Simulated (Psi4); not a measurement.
**H2S2 (SMILES SS) at BHLYP/def2-TZVPP**

Aim: the energy change on altering one bond length of H2S2 at BHLYP/def2-TZVPP, from 2 runs. 

The calculation is run with Psi4 1.11.

2 further runs of the same task are left out: 2 set aside as unsound or not needed.

### 1 The molecule

H2S2 has 4 atoms, charge 0, and is taken as a singlet. As SMILES, `SS`. The coordinates come from a PBE0-D4/def2-TZVP relaxation.

Bond lengths: S1–S2 2.046 Å, S1–H3 1.347 Å, S2–H4 1.347 Å. Angles: S1–S2–H4 98.6°, S2–S1–H3 98.6°.

### 2 Energy and gradient at BHLYP/def2-TZVPP

Contents of h2s2.xyz:

```xyz
4
H2S2
S      0.784480    -0.789210     0.166690
S      0.060220     1.121560     0.067360
H     -0.225420    -1.352590     0.856880
H     -0.619290     1.020250    -1.090950
```

Contents of h2s2_ase.py:

```python
import numpy as np
from ase.calculators.psi4 import Psi4
from ase.io import read

atoms = read('h2s2.xyz')
calc = Psi4(atoms=atoms, method='bhhlyp', basis='def2-TZVPP', memory='2200MB', num_threads=1, charge=0, multiplicity=1, label='h2s2')
calc.psi4.set_options({'puream': True, 'e_convergence': 1e-09, 'd_convergence': 1e-08, 'scf_type': 'pk', 'dft_radial_points': 99, 'dft_spherical_points': 590})
atoms.calc = calc

forces = atoms.get_forces()
print(f'energy: {atoms.get_potential_energy():.6f} eV')
print('forces / eV A^-1')
print(np.round(forces, 5))
```

On the command line:

```console
python h2s2_ase.py
```

h2s2.dat:

```text
[...]
  Running in c1 symmetry.
[...]
  Nuclear repulsion =   85.443143382187586
[...]
  Multiplicity = 1
[...]
  Nalpha       = 17
  Nbeta        = 17
[...]
    Number of basis functions: 112
[...]
   @RKS iter   1:  -797.56436391284194   -1.74304e-01   3.58825e-03 DIIS/ADIIS
[...]
   @RKS iter  10:  -797.60406942634290   -2.96723e-11   7.61016e-09 DIIS
[...]
    Orbital Energies [Eh]
    ---------------------
    Doubly Occupied:
       1A    -90.076092     2A    -90.076090     3A     -8.356719
       4A     -8.356592     5A     -6.214500     6A     -6.214211
       7A     -6.211476     8A     -6.211406     9A     -6.207353
      10A     -6.207353    11A     -0.912768    12A     -0.759319
      13A     -0.518738    14A     -0.470730    15A     -0.413111
      16A     -0.318436    17A     -0.316858
[...]
  @RKS Final Energy:  -797.60406942634290
   => Energetics <=
    Nuclear Repulsion Energy =             85.4431433821875856
    One-Electron Energy =               -1271.2983938967674931
    Two-Electron Energy =                 414.9983731827261408
    DFT Exchange-Correlation Energy =     -26.7471920944891330
    Empirical Dispersion Energy =           0.0000000000000000
    VV10 Nonlocal Energy =                  0.0000000000000000
    Total Energy =                       -797.6040694263429032
[...]
 Multipole Moments:
 ------------------------------------------------------------------------------------
     Multipole            Electronic (a.u.)      Nuclear  (a.u.)        Total (a.u.)
 ------------------------------------------------------------------------------------
 L = 1.  Multiply by 2.5417464519 to convert [e a0] to [Debye]
 Dipole X            :          1.0965500           -1.5340099           -0.4374598
 Dipole Y            :          0.4314315           -0.6035486           -0.1721171
 Dipole Z            :          0.3038459           -0.4250601           -0.1212141
 Magnitude           :                                                    0.4854774
[...]
  -Total Gradient:
     Atom            X                  Y                   Z
    ------   -----------------  -----------------  -----------------
       1        0.004437903418     0.004371893571    -0.003821298921
       2        0.003844942649    -0.001113427029     0.006119332815
       3       -0.005077398546    -0.002471211477     0.003430347755
       4       -0.003205366133    -0.000787223425    -0.005728358051
[...]
```

The script printed:

```text
energy: -21703.912228 eV
forces / eV A^-1
[[-0.22821 -0.22481  0.1965 ]
 [-0.19771  0.05725 -0.31467]
 [ 0.26109  0.12707 -0.1764 ]
 [ 0.16483  0.04048  0.29456]]
```

Run time: 24 s. Hardware: 1 thread of Intel Xeon Platinum 8259CL at 2.50GHz (Skylake/Cascade Lake), shared host; peak memory 0.82 GiB.

### 3 The distorted shape: a single-point energy at BHLYP/def2-TZVPP

Contents of h2s2.py:

```python
import psi4

psi4.set_memory('2200 MB')
psi4.set_num_threads(1)
psi4.set_output_file('psi4.out', False)

geom = psi4.geometry("""
0 1
S      2.50971125    -1.33823412     2.06608859
S      1.14105821     2.27259787     1.87838210
H      0.60127684    -2.40286803     3.37035867
H     -1.17028849     1.92799308    -2.06159672
units au
symmetry c1
no_reorient
no_com
""")

options = {'basis': 'def2-TZVPP', 'puream': True, 'e_convergence': 1e-09, 'd_convergence': 1e-08, 'scf_type': 'pk', 'dft_radial_points': 99, 'dft_spherical_points': 590}
psi4.set_options(options)

energy_value, wavefunction = psi4.energy("bhhlyp", molecule=geom, return_wfn=True)
psi4.oeprop(wavefunction, "MAYER_INDICES", "LOWDIN_CHARGES", "DIPOLE", title="BHHLYP")
print(f'total energy {energy_value:.8f} hartree = {energy_value * 27.211386:.5f} eV')
```

On the command line:

```console
python h2s2.py
```

psi4.out:

```text
[...]
  Running in c1 symmetry.
[...]
  Nuclear repulsion =   81.868102920089342
[...]
  Multiplicity = 1
[...]
  Nalpha       = 17
  Nbeta        = 17
[...]
    Number of basis functions: 112
[...]
   @RKS iter   1:  -797.36377564142447   -2.70557e-01   4.10835e-03 ADIIS/DIIS
[...]
   @RKS iter  13:  -797.47087140089423   -3.63798e-12   3.69908e-09 DIIS
[...]
    Orbital Energies [Eh]
    ---------------------
    Doubly Occupied:
       1A    -90.108803     2A    -90.100030     3A     -8.383403
       4A     -8.379338     5A     -6.240571     6A     -6.239256
       7A     -6.236523     8A     -6.233795     9A     -6.232841
      10A     -6.230926    11A     -0.912332    12A     -0.737068
      13A     -0.506363    14A     -0.428975    15A     -0.400181
      16A     -0.321627    17A     -0.297076
[...]
  @RKS Final Energy:  -797.47087140089423
   => Energetics <=
    Nuclear Repulsion Energy =             81.8681029200893420
    One-Electron Energy =               -1263.6502346408863104
    Two-Electron Energy =                 410.9671801151943100
    DFT Exchange-Correlation Energy =     -26.6559197952915312
    Empirical Dispersion Energy =           0.0000000000000000
    VV10 Nonlocal Energy =                  0.0000000000000000
    Total Energy =                       -797.4708714008942252
[...]
 Multipole Moments:
 ------------------------------------------------------------------------------------
     Multipole            Electronic (a.u.)      Nuclear  (a.u.)        Total (a.u.)
 ------------------------------------------------------------------------------------
 L = 1.  Multiply by 2.5417464519 to convert [e a0] to [Debye]
 Dipole X            :        -57.9634929           57.8432997           -0.1201932
 Dipole Y            :        -14.9358260           14.4749450           -0.4608809
 Dipole Z            :        -64.1550573           64.4202930            0.2652357
 Magnitude           :                                                    0.5451675
[...]
```

The script printed:

```text
total energy -797.47087140 hartree = -21700.28771 eV
```

It took 16 s on 1 thread of Intel Xeon Platinum 8259CL at 2.50GHz (Skylake/Cascade Lake), shared host; peak memory 0.79 GiB.

### 4 Results

Level: BHLYP/def2-TZVPP.

| quantity | value |
| --- | --- |
| first shape: total energy | -797.60407 Eh |
| first shape: dipole moment | 1.23 D |
| first shape: HOMO energy | -8.62 eV |
| first shape: LUMO energy | 0.20 eV |
| first shape: HOMO–LUMO gap | 8.82 eV |
| first shape: largest force on an atom | 0.376 eV/Å |
| distorted shape: total energy | -797.47087 Eh |
| distorted shape: dipole moment | 1.39 D |
| distorted shape: HOMO energy | -8.08 eV |
| distorted shape: LUMO energy | -3.22 eV |
| distorted shape: HOMO–LUMO gap | 4.87 eV |
| energy change with the S2–H4 bond stretched from 1.347 to 2.424 Å | 3.625 eV |

**Reading.** With the S2–H4 bond stretched from 1.347 to 2.424 Å the energy rises by 3.62 eV (84 kcal/mol). The first shape isn't relaxed at this level, so the change isn't measured from a minimum. A restricted reference can't describe the breaking bond well at this length. The largest force (first shape) is 0.38 eV/Å: the shape isn't a stationary point for this species at this level.
